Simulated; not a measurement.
A run for the program: R-CCSD(T)/def2-TZVPP on BF, 2S+1 = 1, a spin state set in the input, which need not be the lowest, a point of a bond scan (R = 1.268 Å).

Input:
```yaml
crystal:
  periodic: [false, false, false]
  atoms:
    - {symbol: B, position_ang: [0.00000000, 0.00000000, 0.00000000]}
    - {symbol: F, position_ang: [0.00000000, 0.00000000, 1.26814400]}
basis:
  gaussian:
    orbitals: def2-TZVPP
    pivot_positions_ang: [[0.00000000, 0.00000000, 0.00000000], [0.00000000, 0.00000000, 1.26814400]]
magnetization: {spin_polarized: false}
correlation: {method: ccsd_t, electrons: valence}
output: {orbitals: {seedname: ./end}}
```

It printed:

```
Functional definition: HF
[...]
integrals: 0.03 GiB planned
434 factors; integrals over basis functions are off by at most 4.3e-4 eV
mean field: 0.09 GiB planned
mean field evaluation 1: about -3377.6490 eV, gradient 2.3e1 eV
mean field evaluation 2: about -3377.6492 eV, gradient 2.3e1 eV
mean field evaluation 4: about -3378.6105 eV, gradient 1.5e0 eV
mean field evaluation 8: about -3378.6223 eV, gradient 2.4e-5 eV
mean field evaluation 16: about -3378.6221 eV, gradient 6.0e-2 eV
mean field -3378.62229380 eV, -124.1620791846 hartree, gradient 9.7e-7 eV, S^2 0.000000; 0 other end points of the search recorded, 0 dependent functions left out
2 core orbitals not correlated
reference -3378.62229380 eV, -124.1620791846 hartree; 5, 5 occupied and 55, 55 virtual orbitals, 434 factors
second order -8.70707526 eV of doubles, -0.00000000 eV of singles
coupled cluster: 0.10 GiB planned
cycle   1  -8.71667515 eV  change   -9.6e-3 eV  update   8.1e-2
cycle   2  -8.97940163 eV  change   -2.6e-1 eV  update   3.1e-2
cycle   3  -9.07379545 eV  change   -9.4e-2 eV  update   1.8e-2
cycle   4  -9.05953692 eV  change    1.4e-2 eV  update   3.2e-3
cycle   5  -9.06033873 eV  change   -8.0e-4 eV  update   1.1e-3
cycle   6  -9.06071680 eV  change   -3.8e-4 eV  update   2.7e-4
cycle   7  -9.06055082 eV  change    1.7e-4 eV  update   8.7e-5
cycle   8  -9.06056638 eV  change   -1.6e-5 eV  update   2.5e-5
cycle   9  -9.06058166 eV  change   -1.5e-5 eV  update   8.1e-6
cycle  10  -9.06057980 eV  change    1.9e-6 eV  update   2.6e-6
perturbative correction -0.29067559 eV, -0.0106821308 hartree
Total energy: -3387.97354919 eV, -124.5057314817 hartree
```

The calculation finished and met its thresholds.

Cost: about 1.0 core-seconds (a rough figure).
